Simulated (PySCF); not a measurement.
# One shape, several levels: quartet NCO

Aim: a comparison of 6 runs (U-revPBE/cc-pVTZ, U-wB97M-V/cc-pVTZ, UB3LYP/cc-pVTZ, UBHLYP/cc-pVTZ, UBLYP/cc-pVTZ, UM06-2X/cc-pVTZ) of quartet NCO. 

The results are computed with PySCF 2.14.0.

3 further runs of the same task are left out: 1 that didn't finish, 2 set aside as unsound or not needed. Runs told in other sessions of the task aren't counted.

### 1 Starting point

NCO: 3 atoms, total charge 0, spin state quartet. As SMILES of the parent species, `[N]=C=O`. Geometry: relaxed at PBE0-D4/def2-TZVP. That shape belongs to the parent species and isn't relaxed for this state.

Bond lengths: N1–C2 1.222 Å, C2–O3 1.171 Å. Angles: N1–C2–O3 180.0°.

### 2 The energy at U-revPBE/cc-pVTZ (run 1)

File calc.py:

```python
from pyscf import gto, dft

mol = gto.M(
    atom='''
N      1.829633     0.799543     1.094529
C     -0.026078    -0.011338    -0.015685
O     -1.803555    -0.788205    -1.079034
''',
    max_memory=1860,
    verbose=4,
    spin=3,
    unit='bohr',
    basis='cc-pvtz',
)

mf = dft.UKS(mol)
mf.xc = 'revpbe'
mf.conv_tol = 1e-10
mf.grids.level = 5
mf.kernel()
if not mf.converged:
    mf = mf.newton().run(mf.mo_coeff, mf.mo_occ)

etot = mf.e_tot
print(f'total energy: {etot:.8f} hartree')
```

The run is started by

```sh
$ OMP_NUM_THREADS=1 python calc.py
```

Log:

```text
PySCF version 2.14.0

[INPUT] num. atoms = 3
[INPUT] num. electrons = 21
[INPUT] charge = 0
[INPUT] spin (= nelec alpha-beta = 2S) = 3
[INPUT] symmetry False subgroup None
[INPUT] Mole.unit = bohr
[INPUT] Symbol           X                Y                Z      unit          X                Y                Z       unit  Magmom
[INPUT]  1 N      0.968200087947   0.423099934751   0.579199803491 AA    1.829633000000   0.799543000000   1.094529000000 Bohr   0.0
[INPUT]  2 C     -0.013799883306  -0.005999811217  -0.008300144553 AA   -0.026078000000  -0.011338000000  -0.015685000000 Bohr   0.0
[INPUT]  3 O     -0.954400204641  -0.417100123533  -0.571000202608 AA   -1.803555000000  -0.788205000000  -1.079034000000 Bohr   0.0

nuclear repulsion = 52.2688738494726
number of shells = 27
number of NR pGTOs = 126
number of NR cGTOs = 90
basis = cc-pvtz
ecp = {}

[... 34 lines left out ...]
[... the frontier-level lines of each cycle are left out ...]
[... 3 lines left out ...]
[... 5 lines left out ...]
[... 5 lines left out ...]
[... 5 lines left out ...]
[... 5 lines left out ...]
[... 5 lines left out ...]
[... 5 lines left out ...]
[... 5 lines left out ...]

cycle= 8 E= -167.782445989448  delta_E= -1.66e-06  |g|= 0.00017  |ddm|= 0.00204


cycle= 9 E= -167.782446003281  delta_E= -1.38e-08  |g|= 0.000102  |ddm|= 0.000172


cycle= 10 E= -167.782446008872  delta_E= -5.59e-09  |g|= 1.02e-05  |ddm|= 7.79e-05


cycle= 11 E= -167.782446008923  delta_E= -5.06e-11  |g|= 5.69e-06  |ddm|= 5.82e-05


Extra cycle  E= -167.782446008909  delta_E= 1.4e-11  |g|= 7.54e-06  |ddm|= 7.73e-05
converged SCF energy = -167.782446008909  <S^2> = 3.7600119  2S+1 = 4.0050028
total energy: -167.78244601 hartree
```

Run time: 14 s. Hardware: 1 thread of Arm Neoverse V2, shared host; peak memory 0.44 GiB.

### 3 The energy at U-wB97M-V/cc-pVTZ (run 2)

File job.py:

```python
from pyscf import gto, dft

molecule = gto.Mole()
molecule.atom = '''
N    0.968200   0.423100   0.579200
C   -0.013800  -0.006000  -0.008300
O   -0.954400  -0.417100  -0.571000
'''
molecule.basis = 'cc-pvtz'
molecule.charge = 0
molecule.verbose = 3
molecule.spin = 3
molecule.max_memory = 1860
molecule.build()

mf = dft.UKS(molecule, xc='wb97m-v')
mf.conv_tol = 1e-10
mf.grids.level = 5
mf.nlcgrids.level = 1
mf.kernel()
if not mf.converged:
    mf = mf.newton().run(mf.mo_coeff, mf.mo_occ)

energy = mf.e_tot
print('E = %.10f Eh' % energy)
```

The run is started by

```sh
$ OMP_NUM_THREADS=1 python job.py
```

Log:

```text
WARN: HOMO 0.0870097777017212 >= LUMO -0.315871568980459

WARN: HOMO -0.173207246494364 >= LUMO -0.190812642885794

converged SCF energy = -167.772060187343  <S^2> = 3.7687083  2S+1 = 4.0093433
E = -167.7720601873 Eh
```

Run time: 60 s. Hardware: 1 thread of Arm Neoverse V2, shared host; peak memory 0.49 GiB.

Runs 3 to 4 aren't shown in full; the table further down has their settings and results.

### 4 The energy at UBLYP/cc-pVTZ (run 5)

File input.py:

```python
from pyscf import gto, dft

mol = gto.Mole()
mol.atom = '''
N    0.968200   0.423100   0.579200
C   -0.013800  -0.006000  -0.008300
O   -0.954400  -0.417100  -0.571000
'''
mol.charge = 0
mol.basis = 'cc-pvtz'
mol.max_memory = 1860
mol.spin = 3
mol.verbose = 3
mol.build()

mf = dft.UKS(mol)
mf.xc = 'blyp'
mf.conv_tol = 1e-10
mf.grids.level = 5
mf.kernel()
if not mf.converged:
    mf = mf.newton().run(mf.mo_coeff, mf.mo_occ)

e_final = mf.e_tot
print(f'total energy: {e_final:.8f} hartree')
```

The run is started by

```sh
$ OMP_NUM_THREADS=1 python input.py
```

Log:

```text
WARN: HOMO -0.000484988110327445 >= LUMO -0.304820506939881

WARN: HOMO 0.0155694194435273 >= LUMO -0.217828448103457

WARN: HOMO -0.0173274535437739 >= LUMO -0.243664849675943

WARN: HOMO -0.0258530878685638 >= LUMO -0.273233855952478

WARN: HOMO -0.029663527693148 >= LUMO -0.263777650989777

WARN: HOMO -0.0247224152750021 >= LUMO -0.259627263943317

WARN: HOMO -0.0259550978682095 >= LUMO -0.260154790810502

WARN: HOMO -0.0255682563457553 >= LUMO -0.259638610021845

WARN: HOMO -0.0255710005605564 >= LUMO -0.259647868818687

WARN: HOMO -0.0255745302305973 >= LUMO -0.259648723636465

WARN: HOMO -0.0255740279112255 >= LUMO -0.259648469928521

WARN: HOMO -0.0255736938754438 >= LUMO -0.259648529031139

converged SCF energy = -167.804397035912  <S^2> = 3.7594158  2S+1 = 4.0047051
total energy: -167.80439704 hartree
```

Wall time 14 s (1 thread of Arm Neoverse V2, shared host); peak memory 0.44 GiB.

### 5 The energy at UM06-2X/cc-pVTZ (run 6)

File job.py:

```python
from pyscf import gto, dft

mol = gto.M(
    atom='N 0.968200 0.423100 0.579200; C -0.013800 -0.006000 -0.008300; O -0.954400 -0.417100 -0.571000',
    basis='cc-pvtz',
    max_memory=1860,
    verbose=4,
    spin=3,
)

calc0 = dft.UKS(mol, xc='m06-2x')
calc0.conv_tol = 1e-10
calc0.grids.level = 5
calc0.kernel()
if not calc0.converged:
    calc0 = calc0.newton().run(calc0.mo_coeff, calc0.mo_occ)

etot = calc0.e_tot
print('Final energy', etot)
```

The run is started by

```sh
$ OMP_NUM_THREADS=1 python job.py
```

Log:

```text
PySCF version 2.14.0

[INPUT] num. atoms = 3
[INPUT] num. electrons = 21
[INPUT] charge = 0
[INPUT] spin (= nelec alpha-beta = 2S) = 3
[INPUT] symmetry False subgroup None
[INPUT] Mole.unit = angstrom
[INPUT] Symbol           X                Y                Z      unit          X                Y                Z       unit  Magmom
[INPUT]  1 N      0.968200000000   0.423100000000   0.579200000000 AA    1.829632833804   0.799543123303   1.094529371348 Bohr   0.0
[INPUT]  2 C     -0.013800000000  -0.006000000000  -0.008300000000 AA   -0.026078220519  -0.011338356747  -0.015684726834 Bohr   0.0
[INPUT]  3 O     -0.954400000000  -0.417100000000  -0.571000000000 AA   -1.803554613285  -0.788204766556  -1.079033617127 Bohr   0.0

nuclear repulsion = 52.2688804808334
number of shells = 27
number of NR pGTOs = 126
number of NR cGTOs = 90
basis = cc-pvtz
ecp = {}

[... 33 lines left out ...]
[... the frontier-level lines of each cycle are left out ...]
[... 9 lines left out ...]
[... 11 lines left out ...]
[... 11 lines left out ...]
[... 11 lines left out ...]
[... 11 lines left out ...]
[... 5 lines left out ...]

cycle= 11 E= -167.750987008221  delta_E= -1.24e-08  |g|= 2.43e-05  |ddm|= 0.000138


cycle= 12 E= -167.75098701032  delta_E= -2.1e-09  |g|= 1.1e-05  |ddm|= 6.37e-05


cycle= 13 E= -167.750987010683  delta_E= -3.63e-10  |g|= 3.54e-06  |ddm|= 3.29e-05


cycle= 14 E= -167.750987010724  delta_E= -4.12e-11  |g|= 1.18e-06  |ddm|= 1.49e-05


Extra cycle  E= -167.750987010731  delta_E= -6.71e-12  |g|= 1.31e-06  |ddm|= 6.51e-06
converged SCF energy = -167.750987010731  <S^2> = 3.7736788  2S+1 = 4.0118219
Final energy -167.75098701073063
```

It took 41 s on 1 thread of Arm Neoverse V2, shared host; peak memory 0.49 GiB.

### 6 All runs side by side

| run | level | nlc grid | energy (Eh) | dipole moment (D) | HOMO energy (eV) | ⟨S²⟩ | wall time |
| --- | --- | --- | --- | --- | --- | --- | --- |
| 1 | U-revPBE/cc-pVTZ | – | -167.782446 | 0.25 | -0.71 | 3.760 | 14 s |
| 2 | U-wB97M-V/cc-pVTZ | 1 | -167.772060 | 0.08 | -4.42 | 3.769 | 60 s |
| 3 | UB3LYP/cc-pVTZ | – | -167.823859 | 0.09 | -2.06 | 3.768 | 17 s |
| 4 | UBHLYP/cc-pVTZ | – | -167.737219 | 0.19 | -3.75 | 3.789 | 18 s |
| 5 | UBLYP/cc-pVTZ | – | -167.804397 | 0.29 | -0.70 | 3.759 | 14 s |
| 6 | UM06-2X/cc-pVTZ | – | -167.750987 | 0.21 | -3.59 | 3.774 | 41 s |

### 7 Results

| quantity | value |
| --- | --- |
| run 6: total energy | -167.75099 Eh |
| run 6: dipole moment | 0.21 D |
| run 6: HOMO energy (highest over α and β) | -3.59 eV |
| run 6: ⟨S²⟩ | 3.774 |

What this shows: The dipole moment (its size) runs from 0.08 D (U-wB97M-V/cc-pVTZ) to 0.29 D (UBLYP/cc-pVTZ). The two dipoles point in opposite directions. Totals of different functionals can't be ranked against each other. All runs together took 2.7 min, the longest 60 s.
